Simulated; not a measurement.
# Width of the whole s-p valence band of zinc-blende GaSb at several levels of theory

No measured band width is given here.

```csv
level (code),value (eV),cell (Å³/atom)
LDA,11.61,28.32
PBE,11.55,28.32
PBE-D3(BJ),11.44,28.78
r²SCAN,?,28.32
dielectric-dependent PBE hybrid,11.83,28.32
r²SCANh,12.40,28.59
Hartree–Fock,?,28.32
```

Q: What belongs in the gaps?

A: 
- r²SCAN, value (eV): 12.00
- Hartree–Fock, value (eV): 16.25

Widths are read from band energies on the run's k points.  The dielectric-dependent PBE hybrid took an exact-exchange fraction of 0.052 (1/ε∞ as computed). Values are at the measured cell; PBE-D3(BJ) at the level's own relaxed cell; r²SCANh at the level's own equilibrium cell. Cutoffs and k meshes differ between the levels. The program's density-functional and Hartree–Fock values are scalar-relativistic unless marked +SOC, with PAW data made under PBE.
